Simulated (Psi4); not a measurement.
# H2OSSi (SMILES O[Si]S): a chain of runs

We compute a structure relaxation (singlet H2OSSi, HF/6-311G**), then the energy (doublet H2OSSi+, UHF/6-311G**), then a structure relaxation (doublet H2OSSi+, UHF/6-311G**), then a single-point energy (singlet H2OSSi, HF/6-311G**) of H2OSSi and its partners. 

Program for the calculation: Psi4 1.11.

## 1. The system as given

The species is H2OSSi (5 atoms), typed as a singlet with charge 0. As SMILES, `O[Si]S`. The start is not the relaxed shape. The run starts from this shape.

Bond lengths: O1–Si2 1.700 Å, Si2–S3 2.186 Å, O1–H4 1.007 Å, S3–H5 1.310 Å. Angles: O1–Si2–S3 103.2°, Si2–O1–H4 120.3°, Si2–S3–H5 97.6°.

## 2. A structure relaxation at HF/6-311G(d,p) (density fitting) (run 1)

h2ossi.xyz

```xyz
5
H2OSSi
O     -1.188069    -0.614853    -0.330112
Si    -0.924389     1.028448     0.014592
S      1.231161     1.124897     0.367834
H     -0.435869    -1.278987    -0.245512
H      1.486946    -0.151955     0.228042
```

h2ossi.py

```python
import psi4

psi4.set_memory(1600000000)
psi4.set_num_threads(1)
psi4.set_output_file('run.log', False)

with open('h2ossi.xyz') as f:
    atoms = ''.join(f.readlines()[2:])
m = psi4.geometry('0 1\n' + atoms + '')

psi4.set_options(dict(reference='rhf'))

E, wfn = psi4.optimize("scf/6-311G**", molecule=m, return_wfn=True)
print('E =', round(E, 9))
m.save_xyz_file('final.xyz', False)
for k, v in sorted(psi4.core.scalar_variables().items()):
    print(f'{k:45s} {v:18.10f}')
```

Command:

```
python h2ossi.py
```

run.log:

```text
-----------------------------------------

    			 OPTKING 3.0: for geometry optimizations

    			        with contributions from

    			-----------------------------------------

[... 188 lines left out ...]
	  Convergence Criteria     1.00e-06 *    3.00e-04 *             o    1.20e-03 *             o~
[... 235 lines left out ...]
	  Convergence Criteria     1.00e-06 *    3.00e-04 *             o    1.20e-03 *             o
[... 220 lines left out ...]
	                                 ==> Convergence Check <==
[... 170 lines left out ...]
    Nuclear Repulsion Energy =            134.0371956691070352
[... 225 lines left out ...]
   @DF-RHF iter   8:  -762.56027991575559   -2.14641e-10   4.00514e-08 DIIS
[... 204 lines left out ...]
   @DF-RHF iter   2:  -762.56028168945420   -3.39779e-07   2.58144e-06 DIIS
[... 154 lines left out ...]
	  Convergence Criteria     1.00e-06 *    3.00e-04 *             o    1.20e-03 *             o
[... 4 lines left out ...]
Next Geometry in Ang
	Fragment 1 (Ang)

	    O  -1.0999875664  -1.2764012017  -0.3780747431
	   Si  -0.8740266606   0.3132621594  -0.1007908831
	    S   1.2779122181   0.4527810994   0.2841356995
	    H  -0.4673511645  -1.9721349491  -0.3756056108
	    H   1.6658566325  -0.8179600928   0.1586394349

    Final optimized geometry and variables:
    Molecular point group: c1
    Full point group: C1

    Geometry (in Angstrom), charge = 0, multiplicity = 1:

    O           -1.100592985524    -1.276453829045    -0.378456090912
    SI          -0.874198164703     0.313116008726    -0.101021531621
    S            1.277754018174     0.452526747787     0.284564748551
    H           -0.467582401332    -1.971916478238    -0.375136360694
    H            1.667022992566    -0.817725433993     0.158353132030

[set-up sections that repeat, and orbital energies of the middle runs, are left out above]
```

Standard output:

```text
Optimizer: Optimization complete!
E = -762.560281764
CURRENT ENERGY                                   -762.5602817638
CURRENT REFERENCE ENERGY                         -762.5602817638
DD SOLVATION ENERGY                                 0.0000000000
HF KINETIC ENERGY                                 762.6024705915
HF POTENTIAL ENERGY                             -1525.1627523554
HF TOTAL ENERGY                                  -762.5602817638
HF VIRIAL RATIO                                     1.9999446778
NUCLEAR REPULSION ENERGY                          134.0858794536
ONE-ELECTRON ENERGY                             -1322.5832921142
OPTIMIZATION ITERATIONS                             7.0000000000
PCM POLARIZATION ENERGY                             0.0000000000
PE ENERGY                                           0.0000000000
SCF ITERATION ENERGY                             -762.5602817638
SCF ITERATIONS                                      8.0000000000
SCF TOTAL ENERGY                                 -762.5602817638
TWO-ELECTRON ENERGY                               425.9371308968
```

Run time: 5.1 s. Hardware: 1 thread of Intel Xeon 6975P-C (Granite Rapids), shared host; peak memory 0.25 GiB.

The path in brief:

```
step  energy from the first frame kept (eV)  largest force (eV/Å)
   0                                 0.0000                3.1941
   1                                -0.1977                0.7626
   2                                -0.2091                0.2241
   3                                -0.1798                1.1003
   4                                -0.2138                0.0665
   5                                -0.2152                0.0400
   6                                -0.2152                0.0052
```

After the run. Bond lengths: O1–Si2 1.629 Å, Si2–S3 2.191 Å, O1–H4 0.940 Å, S3–H5 1.335 Å. Angles: O1–Si2–S3 103.2°, Si2–O1–H4 128.9°, Si2–S3–H5 102.1°.

## 3. The doublet cation: the energy at UHF/6-311G(d,p) (density fitting) (run 2)

run.py

```python
import psi4

psi4.set_memory(1600000000)
psi4.set_num_threads(1)
psi4.set_output_file('run.log', False)

geom = psi4.geometry("""
1 2
O
Si 1 1.629404
S 2 2.190665 1 103.21109
H 1 0.940416 2 128.85285 3 0.05062
H 3 1.334541 2 102.08218 1 0.0479
symmetry c1
""")

psi4.set_options({
    'basis': '6-311G**',
    'reference': 'uhf',
})

energy_value, wavefunction = psi4.energy("hf", return_wfn=True)
print(f'total energy {energy_value:.8f} hartree = {energy_value * 27.211386:.5f} eV')
```

Command:

```
python run.py
```

run.log:

```text
gio,

    h
    h
    h

    -----------------------------------------------------------------------

    Memory:     1.5 GiB
    Threads:    1
                ecpint, einsums, f̶o̶r̶t̶e̶, gauxc, gcp, g̶d̶m̶a̶, geometric, g̶p̶u̶_̶d̶f̶c̶c̶,
                i̶n̶t̶e̶g̶r̶a̶t̶o̶r̶x̶x̶, i̶p̶i̶, libefp, m̶d̶i̶, m̶p̶2̶d̶, m̶r̶c̶c̶, ooo,
                o̶p̶e̶n̶f̶e̶r̶m̶i̶o̶n̶p̶s̶i̶4̶, pcmsolver, p̶s̶i̶4̶f̶o̶c̶k̶c̶i̶, p̶s̶i̶x̶a̶s̶,
                p̶y̶e̶i̶n̶s̶u̶m̶s̶, r̶e̶s̶p̶, s̶i̶m̶i̶n̶t̶, s̶n̶s̶m̶p̶2̶,
                v̶2̶r̶d̶m̶_̶c̶a̶s̶s̶c̶f̶

   => Loading Basis Set <=

    Name: 6-311G**
    Role: ORBITAL
    Keyword: BASIS

[... 105 lines left out ...]
                           Total Energy        Delta E     RMS |[F,P]|
[... 4 lines left out ...]
   @DF-UHF iter   3:  -762.24075987565516   -3.39714e-02   6.93383e-04 ADIIS/DIIS
[... 3 lines left out ...]
   @DF-UHF iter   7:  -762.24462222070417   -1.85406e-04   4.69958e-05 DIIS
[... 3 lines left out ...]
   @DF-UHF iter  11:  -762.24475699555035   -9.03248e-08   8.68426e-07 DIIS
[... 6 lines left out ...]
   @S^2 Observed:                7.752138890E-01
[... 49 lines left out ...]
  @DF-UHF Final Energy:  -762.24475699555035
[... 6 lines left out ...]
    Total Energy =                       -762.2447569955503468
[... 10 lines left out ...]
Computation Completed

Properties will be evaluated at   0.000000,   0.000000,   0.000000 [a0]

Properties computed using the SCF density matrix

 Multipole Moments:

 ------------------------------------------------------------------------------------
     Multipole            Electronic (a.u.)      Nuclear  (a.u.)        Total (a.u.)
 ------------------------------------------------------------------------------------

 L = 1.  Multiply by 2.5417464519 to convert [e a0] to [Debye]
 Dipole X            :         -0.0006323            0.0004051           -0.0002272
 Dipole Y            :          2.0801940           -1.5048395            0.5753545
 Dipole Z            :          2.2742889           -2.4154196           -0.1411307
 Magnitude           :                                                    0.5924109

 ------------------------------------------------------------------------------------

	total time  =          0 seconds =       0.00 minutes
```

On the terminal:

```text
total energy -762.24475700 hartree = -20741.73631 eV
```

Wall time 1.6 s (1 thread of Intel Xeon 6975P-C (Granite Rapids), shared host); peak memory 0.21 GiB.

## 4. The doublet cation: a geometry optimisation at UHF/6-311G(d,p) (density fitting) (run 3)

h2ossi.py

```python
import psi4

psi4.set_memory('1600 MB')
psi4.set_num_threads(1)
psi4.set_output_file('h2ossi.out', False)

m = psi4.geometry("""
1 2
O     -1.157578    -0.590695    -0.290321
Si    -0.931184     0.998875    -0.012887
S      1.220769     1.138285     0.372699
H     -0.524568    -1.286158    -0.287002
H      1.610038    -0.131967     0.246488
units angstrom
symmetry c1
""")

psi4.set_options({
    'basis': '6-311G**',
    'reference': 'uhf',
})

E, wfn = psi4.optimize('hf', molecule=m, return_wfn=True)
print(f'hf energy: {E:.10f} Eh')
print(m.to_string(dtype='xyz', units='Angstrom'))
```

Command:

```
python h2ossi.py
```

h2ossi.out:

```text
Psi4 1.11 release

gradient() will perform analytic gradient computation.

   => Loading Basis Set <=

    Name: 6-311G**
    Role: ORBITAL
    Keyword: BASIS

         ---------------------------------------------------------
                                   SCF
                              UHF Reference
                        1 Threads,   1525 MiB Core
         ---------------------------------------------------------

  ==> Geometry <==

    Molecular point group: c1
    Full point group: C1

    Geometry (in Angstrom), charge = 1, multiplicity = 2:

[... 116 lines left out ...]
   @Spin Contamination Metric:   2.521199441E-02
[... 378 lines left out ...]
 Dipole Z            :          0.1143990           -0.2518403           -0.1374413
[... 425 lines left out ...]
   @DF-UHF iter   7:  -762.26854151254406   -2.55475e-08   5.48710e-07 DIIS
[... 256 lines left out ...]
    Two-Electron Energy =                 419.1793693888322423
[... 426 lines left out ...]
   @DF-UHF iter   4:  -762.26865537390154   -4.35957e-05   2.88464e-05 DIIS
[... 257 lines left out ...]
   @S^2 Expected:                7.500000000E-01
[... 404 lines left out ...]
	  Convergence Criteria     1.00e-06 *    3.00e-04 *             o    1.20e-03 *             o
[... 4 lines left out ...]
Next Geometry in Ang
	Fragment 1 (Ang)

	    O  -1.2260884235  -1.3099090741  -0.4043696883
	   Si  -0.7298363542   0.1240410784  -0.1047647854
	    S   1.2306692907   0.6363121390   0.3039400084
	    H  -1.0274730143  -2.2281365116  -0.5086924602
	    H   1.6977459491  -0.6139479819   0.1949509019

    Final optimized geometry and variables:
    Molecular point group: c1
    Full point group: C1

    Geometry (in Angstrom), charge = 1, multiplicity = 2:

    O           -1.226109077708    -1.309881517493    -0.404310256343
    SI          -0.729722927090     0.123941163641    -0.104547356476
    S            1.230812818702     0.636440809304     0.303639848783
    H           -1.027169546032    -2.228021215727    -0.508817914524
    H            1.697206179945    -0.614119589956     0.195099654875

[set-up sections that repeat, and orbital energies of the middle runs, are left out above]
```

On the terminal:

```text
Optimizer: Optimization complete!
hf energy: -762.2689256178 Eh
5
1 2 H2OSSi
O                    -1.226109077708    -1.309881517493    -0.404310256343
Si                   -0.729722927090     0.123941163641    -0.104547356476
S                     1.230812818702     0.636440809304     0.303639848783
H                    -1.027169546032    -2.228021215727    -0.508817914524
H                     1.697206179945    -0.614119589956     0.195099654875
```

Run time: 6.6 s. Hardware: 1 thread of Intel Xeon 6975P-C (Granite Rapids), shared host; peak memory 0.25 GiB.

Step by step:

```
step  energy from the first frame kept (eV)  largest force (eV/Å)
   0                                 0.0000                4.1154
   1                                -0.5331                1.3003
   2                                -0.6330                0.5139
   3                                -0.6472                0.2915
   4                                -0.6531                0.1957
   5                                -0.6559                0.0836
   6                                -0.6510                0.1509
   7                                -0.6576                0.0370
   8                                -0.6577                0.0052
```

After the run. Bond lengths: O1–Si2 1.547 Å, Si2–S3 2.067 Å, O1–H4 0.945 Å, S3–H5 1.339 Å. Angles: O1–Si2–S3 124.9°, Si2–O1–H4 148.7°, Si2–S3–H5 94.7°.

## 5. A single-point energy at HF/6-311G(d,p) (density fitting) (run 4)

h2ossi.in

```
memory 1600 mb

molecule {
  0 1
  O     -2.42469625    -1.17942154    -0.59748605
  Si    -1.48666266     1.53011124    -0.03101607
  S      2.21821344     2.49859399     0.74034556
  H     -2.04875603    -2.91445468    -0.79497566
  H      3.09956847     0.13537809     0.53523469
  units bohr
  symmetry c1
}

set {
  basis 6-311G**
}

energy('scf')
```

Command:

```
psi4 h2ossi.in h2ossi.out -n 1
```

h2ossi.out:

```text
Psi4 1.11 release

   => Loading Basis Set <=

    Name: 6-311G**
    Role: ORBITAL
    Keyword: BASIS

         ---------------------------------------------------------
                                   SCF
                              RHF Reference
                        1 Threads,   1525 MiB Core
         ---------------------------------------------------------

  ==> Geometry <==

    Molecular point group: c1
    Full point group: C1

    Geometry (in Bohr), charge = 0, multiplicity = 1:

[... 95 lines left out ...]
   @DF-RHF iter   1:  -762.43070206907464   -4.61474e-01   6.26173e-03 ADIIS/DIIS
[... 2 lines left out ...]
   @DF-RHF iter   4:  -762.52964657351549   -1.22143e-03   1.56168e-04 ADIIS/DIIS
[... 2 lines left out ...]
   @DF-RHF iter   7:  -762.52984549920905   -1.55347e-06   3.60596e-06 DIIS
[... 2 lines left out ...]
  Energy and wave function converged.
[... 34 lines left out ...]
    Nuclear Repulsion Energy =            137.3355983815947354
[... 2 lines left out ...]
    Total Energy =                       -762.5298457447584042
[... 1 line left out ...]
Computation Completed

Properties will be evaluated at   0.000000,   0.000000,   0.000000 [a0]

Properties computed using the SCF density matrix

 Multipole Moments:

 ------------------------------------------------------------------------------------
     Multipole            Electronic (a.u.)      Nuclear  (a.u.)        Total (a.u.)
 ------------------------------------------------------------------------------------

 L = 1.  Multiply by 2.5417464519 to convert [e a0] to [Debye]
 Dipole X            :         -0.2090387            0.6388177            0.4297790
 Dipole Y            :          1.1194830           -2.6512173           -1.5317343
 Dipole Z            :          0.1327746           -0.2903098           -0.1575352
 Magnitude           :                                                    1.5986674

 ------------------------------------------------------------------------------------

	total time  =          1 seconds =       0.02 minutes

    Psi4 run time: 0:00:00.60
```

It took 1.3 s on 1 thread of Intel Xeon 6975P-C (Granite Rapids), shared host; peak memory 0.21 GiB.

## 6. Summary of results

| quantity | value |
| --- | --- |
| run 1, HF/6-311G**: total energy at the end | -762.56028 Eh |
| run 1, HF/6-311G**: dipole moment | 2.23 D |
| run 1, HF/6-311G**: HOMO energy | -9.58 eV |
| run 1, HF/6-311G**: LUMO energy | 1.30 eV |
| run 1, HF/6-311G**: HOMO–LUMO gap | 10.87 eV |
| doublet cation, run 2: total energy | -762.24476 Eh |
| doublet cation, run 2: HOMO energy (highest over α and β) | -16.65 eV |
| doublet cation, run 2: LUMO energy (lowest over α and β) | -7.66 eV |
| doublet cation, run 2: ⟨S²⟩ | 0.775 |
| doublet cation, run 3: total energy at the end | -762.26893 Eh |
| doublet cation, run 3: HOMO energy (highest over α and β) | -16.96 eV |
| doublet cation, run 3: LUMO energy (lowest over α and β) | -6.17 eV |
| doublet cation, run 3: ⟨S²⟩ | 0.759 |
| run 4, HF/6-311G**: total energy | -762.52985 Eh |
| run 4, HF/6-311G**: dipole moment | 4.06 D |
| run 4, HF/6-311G**: HOMO energy | -8.14 eV |
| run 4, HF/6-311G**: LUMO energy | 1.95 eV |
| run 4, HF/6-311G**: HOMO–LUMO gap | 10.09 eV |
| adiabatic ionisation energy (to the doublet cation, no zero-point term) | 7.928 eV |

In words: The adiabatic ionisation energy (to the doublet cation, no zero-point term) is 7.93 eV (765 kJ/mol). The optimisation (run 1, HF/6-311G**) took 7 steps and changed the energy by -0.215 eV. The optimisation (doublet cation, run 3) took 9 steps and changed the energy by -0.658 eV.
